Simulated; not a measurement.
input.yaml

```yaml
crystal:
  periodic: [false, false, false]
  atoms:
    - { symbol: B, position_ang: [0.0, 0.0, 0.0] }
    - { symbol: F, position_ang: [0.0, 0.0, 1.57] }
    - { symbol: H, position_ang: [1.0305, 0.0, -0.595] }
    - { symbol: H, position_ang: [-1.0305, 0.0, -0.595] }
    - { symbol: Cl, position_ang: [0.0, 0.0, 3.37] }
magnetization:
  spin_polarized: true
  initial_magnetization: 1
basis:
  gaussian: { orbitals: cc-pVDZ }
hamiltonian:
  xc: pbe0
  dispersion: d4
relax:
  f_tol: 0.15
  max_steps: 25
  restrain:
    - { distance: [1, 4], at: 1.5, k: 30.0 }
    - { distance: [0, 1], at: 2.52, k: 30.0 }
```

Command:

```bash
$ dft run input.yaml --threads 2 --pin off --max-ram 3072MiB --backend cpu --events-out ev --progress --plain --runs-dir out
```

Hardware: 2 threads of INTEL(R) XEON(R) PLATINUM 8581C CPU @ 2.10GHz (Emerald Rapids) (shared host).

**Question.** Roughly how long does this run take, and how much memory?

**Answer.** 6 s, with a peak of 0.16 GiB, for 6 ionic steps.
